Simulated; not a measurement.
**4H SiC: c axis length by level of theory**

No measured value is used here.

```tsv
level (code)	value (Å)
LDA	10.012
PBE	…
PBE-D4	10.064
PBEsol-D3(BJ)	10.018
r²SCAN-D4	10.054
HSE06	10.056
```

What belongs in the gaps?


- PBE, value (Å): 10.129

Cutoffs and k meshes differ between the levels. The program's density-functional and Hartree–Fock values are scalar-relativistic unless marked +SOC, with PAW data made under PBE.
